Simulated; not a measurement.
The cluster C6⁻, relaxed as a doublet with UKS PBE0-D4/def2-SVPD, starting from the PBE0-D4/def2-SVP geometry of the neutral singlet. Force threshold 0.02 eV/Å.

The structure comes from a short search, and lower isomers may exist.

Start:

```xyz
6

C    -0.149   -1.459   -0.160
C     0.544   -0.521   -0.792
C     0.110    1.081    0.119
C    -0.734    0.703    1.069
C     0.883    0.756   -0.908
C    -0.654   -0.560    0.673
```

(1) Estimate the energy that the relaxation releases and the steps that it takes.

(2) Does the start keep its bonding and symmetry?

(3) Predict the relaxed structure.

Results:

(1) 4.7 kcal/mol, in 4 steps; 18 s on 2 threads of Arm Neoverse V1 on a shared host. No frequencies were taken in this run, so the end may be a saddle point.

(2) By distances, no bond broke or formed. The bond that changes most is C4–C6, from 1.33 to 1.36 Å (atoms count from 1). Point group D3h at the start, D3h at the end, both within 0.05 Å.

(3) 
Cartesian coordinates in Å:
```
C -0.154 -1.509 -0.166
C 0.542 -0.519 -0.789
C 0.110 1.076 0.118
C -0.760 0.728 1.106
C 0.914 0.782 -0.940
C -0.652 -0.558 0.670
```
Bond lengths: 6 × C–C 1.36 Å.
